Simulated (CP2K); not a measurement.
# CH6NSi− (SMILES CN[SiH2-]) at AM1

Aim: the vertical singlet–triplet gap of CH6NSi− at AM1, from 2 runs. 

The results are computed with CP2K 2026.2.

4 further runs of the same task are left out: 1 that didn't finish, 3 set aside as unsound or not needed.

### 1 The system as given

The species is CH6NSi− (9 atoms), meant as a singlet with charge -1. SMILES: `CN[SiH2-]`. Geometry: relaxed at GFN2-xTB. This is one conformer, not always the lowest.

Bond lengths: C1–N2 1.416 Å, N2–Si3 1.783 Å, C1–H4 1.093 Å, C1–H5 1.106 Å, C1–H6 1.115 Å, N2–H7 1.021 Å, Si3–H8 1.508 Å, Si3–H9 1.526 Å. Some angles: C1–N2–Si3 112.8°, C1–N2–H7 109.3°, Si3–N2–H7 114.4°, N2–C1–H4 107.9°, N2–C1–H5 112.1°, N2–C1–H6 114.9°, N2–Si3–H8 98.4°, N2–Si3–H9 102.7°, H4–C1–H5 108.5°, H4–C1–H6 106.5°.

### 2 A single-point energy at AM1

calc.inp

```
&force_eval
 method Quickstep
 &dft
  charge -1
  # Quickstep
  &qs
   method AM1
   eps_default 1.0E-10
   &se
    &coulomb
     cutoff [angstrom] 50
     rc_range [angstrom] 0
    &end
    &exchange
     cutoff [angstrom] 50
     rc_range [angstrom] 0
    &end
   &end
  &end
  &poisson
   periodic NONE
   poisson_solver ANALYTIC
  &end
  &scf
   scf_guess ATOMIC
   eps_scf 1.0E-06
   max_scf 30
   &ot
    minimizer DIIS
    preconditioner FULL_SINGLE_INVERSE
   &end
   &outer_scf
    eps_scf 1.0E-06
    max_scf 10
   &end
  &end
  # extra output
  &print
   &moments
    periodic F
    reference COM
    max_moment 1
   &end
   &mo_cubes
    nlumo 3
    nhomo -1
    write_cube F
   &end
   &hirshfeld OFF
   &end
  &end
 &end
 &subsys
  # vacuum box
  &cell
   abc 18.8 19.8 19.8
   periodic NONE
  &end
  &coord
   UNIT bohr
   C     -0.7365397     1.5355537    -1.4466042
   N      0.7398089    -0.6140098    -0.8492240
   Si    -0.5396302    -2.4107236     1.6974465
   H     -2.6727341     0.9016639    -1.7876242
   H     -0.0478857     2.5123342    -3.1620409
   H     -0.8407958     2.9908506     0.0727545
   H      2.5763392    -0.0778000    -0.6042021
   H      1.6639227    -4.1679610     2.1181751
   H     -0.1424853    -0.6698890     3.9613006
  &end
  &topology
   &center_coordinates
   &end
  &end
 &end
&end

&global
 project_name calc
 run_type ENERGY
 print_level MEDIUM
&end
```

Launch:

```console
$ OMP_NUM_THREADS=1 cp2k.psmp -i calc.inp > calc.out 2>&1
```

Standard output:

```text
CP2K| version string:                                       CP2K version 2026.2
[...]
 GLOBAL| Method name                                                        CP2K
[...]
 GLOBAL| Run type                                                         ENERGY
[...]
                             - Atoms:                                          9
[...]
                             - Spherical basis functions:                     18
[...]
 Number of electrons:                                                         20
[...]
     1 OT DIIS     0.80E-01    0.0     0.32765745       -14.6305397026 -1.46E+01
[...]
    17 OT DIIS     0.80E-01    0.0     0.00000087       -18.4335503238 -4.36E-11
  *** SCF run converged in    17 steps ***
  Core-core repulsion energy [eV]:                            962.32760157691632
  Core Hamiltonian energy [eV]:                              -790.33710911182106
  Two-electron integral energy [eV]:                        -1347.18581233134728
  Electronic energy [eV]:                                   -1463.93001527749470
  Total energy [eV]:                                         -501.60241370057838
  Atomic reference energy [eV]:                               501.17084874369641
  Heat of formation [kcal/mol]:                                -9.95212511925185
[...]
 SE_DIPOLE| Moment [Debye]         -1.38496175      -3.91494270       2.28088519
 SE_DIPOLE| Derivative [a.u.]       0.00000000       0.00000000       0.00000000
 *** WARNING in qs_scf_post_se.F:140 :: Printing of MO cube files not ***
 *** implemented for Semi-Empirical method.                           ***
 ENERGY| Total FORCE_EVAL ( QS ) energy [hartree]            -18.433550323818704
[...]
```

Wall time 0.46 s (1 thread of Arm Neoverse V2, shared host).

### 3 The triplet, same level

job.inp

```
&GLOBAL
  PROJECT job
  RUN_TYPE ENERGY
  PRINT_LEVEL MEDIUM
&END

&FORCE_EVAL
  METHOD Quickstep
  &DFT
    CHARGE -1
    MULTIPLICITY 3
    UKS T
    &QS
      METHOD AM1
      EPS_DEFAULT 1.0E-10
      &SE
        &COULOMB
          CUTOFF [angstrom] 50
          RC_RANGE [angstrom] 0
        &END
        &EXCHANGE
          CUTOFF [angstrom] 50
          RC_RANGE [angstrom] 0
        &END
      &END
    &END
    &POISSON
      PERIODIC NONE
      POISSON_SOLVER ANALYTIC
    &END
    &SCF
      SCF_GUESS ATOMIC
      EPS_SCF 1.0E-06
      MAX_SCF 150
      &DIAGONALIZATION
        ALGORITHM STANDARD
      &END
      &MIXING
        METHOD DIRECT_P_MIXING
        ALPHA 0.4
      &END
    &END
    &PRINT
      &MOMENTS
        PERIODIC F
        REFERENCE COM
        MAX_MOMENT 1
      &END
      &MO ON
        ENERGIES T
        OCCUPATION_NUMBERS T
        NDIGITS 6
        &EACH
          QS_SCF 0
        &END
        ADD_LAST NUMERIC
      &END
      &HIRSHFELD OFF
      &END
    &END
  &END
  &SUBSYS
    &CELL
      ABC 18.8 19.8 19.8
      PERIODIC NONE
    &END
    &COORD
      UNIT bohr
      C     -0.7365397     1.5355537    -1.4466042
      N      0.7398089    -0.6140098    -0.8492240
      Si    -0.5396302    -2.4107236     1.6974465
      H     -2.6727341     0.9016639    -1.7876242
      H     -0.0478857     2.5123342    -3.1620409
      H     -0.8407958     2.9908506     0.0727545
      H      2.5763392    -0.0778000    -0.6042021
      H      1.6639227    -4.1679610     2.1181751
      H     -0.1424853    -0.6698890     3.9613006
    &END
    &TOPOLOGY
      &CENTER_COORDINATES
      &END
    &END
  &END
&END
```

Launch:

```console
$ OMP_NUM_THREADS=1 cp2k.psmp job.inp > job.out
```

Standard output:

```text
CP2K| version string:                                       CP2K version 2026.2
[...]
 GLOBAL| Method name                                                        CP2K
[...]
 GLOBAL| Run type                                                         ENERGY
[...]
                             - Atoms:                                          9
[...]
                             - Spherical basis functions:                     18
[...]
 Number of electrons:                                                         11
[...]
     1 P_Mix/Diag. 0.40E+00    0.0     0.41642823       -13.6518561306 -1.37E+01
[...]
    32 DIIS/Diag.  0.88E-07    0.0     0.00000079       -18.3653077409 -1.66E-12
  *** SCF run converged in    32 steps ***
  Core-core repulsion energy [eV]:                            962.32760157691632
  Core Hamiltonian energy [eV]:                              -785.64968734400270
  Two-electron integral energy [eV]:                        -1352.84670562989459
  Electronic energy [eV]:                                   -1462.07304015895011
  Total energy [eV]:                                         -499.74543858203367
  Atomic reference energy [eV]:                               501.17084874369641
  Heat of formation [kcal/mol]:                                32.87074181744229
[...]
 SE_DIPOLE| Moment [Debye]          1.12988724      -1.76885359       1.14486585
 SE_DIPOLE| Derivative [a.u.]       0.00000000       0.00000000       0.00000000
 ENERGY| Total FORCE_EVAL ( QS ) energy [hartree]            -18.365307740922749
[...]
```

Wall time 0.24 s (1 thread of Arm Neoverse V2, shared host).

### 4 What came out

At AM1:

| quantity | value |
| --- | --- |
| singlet: total energy | -18.43355 Eh |
| singlet: heat of formation | -10.0 kcal/mol |
| triplet: total energy | -18.36531 Eh |
| triplet: HOMO energy (highest over α and β) | 0.46 eV |
| triplet: heat of formation | 32.9 kcal/mol |
| vertical energy of the triplet above the singlet | 1.857 eV |

In words: At this shape the triplet lies 1.86 eV (179 kJ/mol) above the singlet. The HOMO (triplet) lies at positive energy, 0.46 eV: the electron is unbound at this level or held by a compact basis; values depend on the basis.
